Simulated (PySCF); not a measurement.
Species: CH₃FO₃S.
Atom-mapped SMILES: `[O:1]=[S:2](=[O:3])([OH:4])[CH2:5][F:6]` (hydrogens: H7 on O4; H8, H9 on C5)

Level of theory: MP2 and CCSD/aug-cc-pVDZ in PySCF, restricted Hartree–Fock reference, 10 core orbitals frozen, non-relativistic, gas phase, PBE0-D3(BJ)/def2-SVP geometry.

E(HF) = -761.12386 Eh.

(1) How large is the problem?

(2) What are the MP2 and CCSD correlation energies?

(3) What is the T1 diagnostic?

(4) How does correlation change the dipole moment?

## Answers

(1) 169 basis functions and 58 electrons; 10 orbitals frozen, which leaves o = 19 correlated occupied and v = 140 virtual orbitals. That is o·v = 2660 singles and o·v(o·v + 1)/2 = 3539130 distinct closed-shell doubles amplitudes before symmetry; the costliest CCSD step grows as o²v⁴ = 1.4 × 10^11.

(2) MP2 -1.1020 Eh and CCSD -1.1182 Eh, which gives totals of -762.22584 and -762.24203 Eh. That is 0.801 eV for each correlated electron at CCSD (2936 kJ/mol in all, 0.147 % of the total energy); MP2 gives 98.6 % of the CCSD value.

(3) 0.0171, below the customary warning level of 0.02. It is the norm of the spatial-orbital singles amplitudes over the root of the number of correlated electrons, so the norm is 0.105.

(4) HF gives 3.04 D and CCSD (unrelaxed density) 2.68 D, a change of -0.36 D.

No triples correction and no basis-set extrapolation were made.

The job also held the EOM ionisation roots. Hardware: one thread, Arm Neoverse V2 (aarch64), shared host. Cost: 9.8 min, 3.0 GiB resident at most.

Shape of the structure used: `[O:1]=[S:2](=[O:3])([OH:4])[CH2:5][F:6]`: O1–S2–C5–F6 -171°, H–O4–S2–O1 -153°.

One conformer stands for the species.
